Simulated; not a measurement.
A run for the program: U-CCSD(T)/cc-pV(D+d)Z on ClO, 2S+1 = 2, a point of a bond scan (R = 2.370 Å). Files ending in .json are basis or fitting sets from the Basis Set Exchange.

Input:
```yaml
crystal:
  periodic: [false, false, false]
  atoms:
    - {symbol: Cl, position_ang: [-0.00000000, -0.00000000, -0.50551674]}
    - {symbol: O, position_ang: [0.00000000, 0.00000000, 1.86409299]}
basis:
  gaussian:
    orbitals: cc-pV_D+d_Z.json
magnetization: {spin_polarized: true, initial_magnetization: 1}
correlation: {method: ccsd_t, electrons: outside_noble_gas}
scf: {omitted_lower_state_checks: [cluster_reference]}
```

Program output:

```
Functional definition: HF
[...]
these checks for a lower state are left out or cut short: cluster_reference
integrals: 0.01 GiB planned
369 factors; integrals over basis functions are off by at most 5.3e-4 eV
mean field: 0.07 GiB planned
mean field evaluation 1: about -14533.2741 eV, gradient 1.0e1 eV
mean field evaluation 2: about -14533.2967 eV, gradient 1.0e1 eV
mean field evaluation 4: about -14534.9624 eV, gradient 4.9e0 eV
mean field evaluation 8: about -14534.9379 eV, gradient 6.0e-1 eV
mean field evaluation 16: about -14537.9369 eV, gradient 4.9e-3 eV
mean field evaluation 32: about -14537.9369 eV, gradient 1.1e-5 eV
mean field evaluation 64: about -14537.4938 eV, gradient 1.7e-6 eV
mean field evaluation 96: about -14537.8828 eV, gradient 1.9e0 eV
mean field evaluation 128: about -14537.9182 eV, gradient 1.6e0 eV
mean field evaluation 160: about -14537.5380 eV, gradient 3.7e-1 eV
mean field evaluation 192: about -14537.7053 eV, gradient 8.4e-1 eV
mean field evaluation 224: about -14532.7873 eV, gradient 1.3e1 eV
mean field evaluation 256: about -14537.6840 eV, gradient 5.2e-3 eV
mean field evaluation 288: about -14536.6018 eV, gradient 2.2e0 eV
mean field evaluation 320: about -14534.9435 eV, gradient 3.5e-5 eV
mean field -14537.93689787 eV, -534.2593268290 hartree, gradient 3.0e-6 eV, S^2 1.664576; 23 other end points of the search recorded, 0 dependent functions left out
6 core orbitals not correlated
reference -14537.93689787 eV, -534.2593268290 hartree; 7, 6 occupied and 24, 25 virtual orbitals, 369 factors
second order -6.00743636 eV of doubles, -0.00000000 eV of singles
coupled cluster: 0.07 GiB planned
cycle   1  -6.72577220 eV  change   -7.2e-1 eV  update   5.2e-2
cycle   2  -6.92804607 eV  change   -2.0e-1 eV  update   2.2e-2
cycle   3  -6.95915833 eV  change   -3.1e-2 eV  update   1.6e-2
cycle   4  -6.97769505 eV  change   -1.9e-2 eV  update   1.2e-2
cycle   5  -7.00111816 eV  change   -2.3e-2 eV  update   8.5e-3
cycle   6  -7.01839006 eV  change   -1.7e-2 eV  update   4.8e-3
cycle   7  -7.02438651 eV  change   -6.0e-3 eV  update   2.8e-3
cycle   8  -7.02604282 eV  change   -1.7e-3 eV  update   1.7e-3
cycle   9  -7.02750687 eV  change   -1.5e-3 eV  update   1.2e-3
cycle  10  -7.02824805 eV  change   -7.4e-4 eV  update   7.0e-4
cycle  11  -7.02864114 eV  change   -3.9e-4 eV  update   2.9e-4
cycle  12  -7.02849064 eV  change    1.5e-4 eV  update   1.3e-4
cycle  13  -7.02846377 eV  change    2.7e-5 eV  update   5.5e-5
cycle  14  -7.02845824 eV  change    5.5e-6 eV  update   2.9e-5
cycle  15  -7.02849373 eV  change   -3.5e-5 eV  update   1.6e-5
cycle  16  -7.02849533 eV  change   -1.6e-6 eV  update   6.8e-6
coupled cluster: 0.07 GiB planned
perturbative correction -0.13497765 eV, -0.0049603373 hartree
Total energy: -14545.10037085 eV, -534.5225796055 hartree
Checks for a lower state left out: cluster_reference
```

The calculation finished and met its thresholds. Its determinant has ⟨S²⟩ = 1.66, a mixture of spin states.

Cost: about 5 core-seconds (a rough figure).
